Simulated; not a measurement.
Reactions of C$_{2}$H$_{4}$FNO (`NC(O)=CF`).

Gas-phase electronic energies from the program, PBE0-D4/def2-TZVP geometries. CCSD(T)/CBS is the MP2 limit (def2-TZVPP, def2-QZVPP) plus CCSD(T) − MP2 in def2-TZVPP, frozen cores. This one scheme is used for every species, atoms too. Double bonds are as drawn, so ΔE can hold a change between cis and trans. No spin–orbit coupling; open shells (•) take unrestricted orbitals. Spin–orbit coupling would lower the free atoms: a little for C, F, O. Each species was taken in one conformer, which may not be the lowest.

(1) Order these by ΔE at CCSD(T)/CBS, lowest first. (Best estimate.)
A. `N/C(O)=C\F` → 2 C• + F• + 4 H• + N• + O•
B. `N/C(O)=C\F` + `C=N` → `C=N/C(O)=C/F` + NH₃
C. `N/C(O)=C\F` + H₂O → `OC(O)=CF` + NH₃
D. `N/C(O)=C\F` + H₂ → `N/C=C\F` + H₂O
E. `N/C(O)=C\F` → `FC1NCO1`
F. `N/C(O)=C\F` → `C/N=C(/O)F`
G. `N/C(O)=C\F` + H₂ → `C=C(N)O` + H–F

Largest T1 diagnostic: 0.014, for `C=N/C(O)=C/F`.

Answers

(1) G (-124.5 kJ/mol), D (-87.6 kJ/mol), F (-54.1 kJ/mol), B (-10.2 kJ/mol), C (+15.7 kJ/mol), E (+32.9 kJ/mol), A (+3541.2 kJ/mol).

Wall-clock times of runs on species here: PBE0-D4/def2-TZVP vibrational analysis (11 runs), 0.15 s to 2.6 min each. They ran on 2 to 4 threads of various AMD EPYC, Arm Neoverse and Intel Xeon processors (where recorded). Some shared hosts; development build.
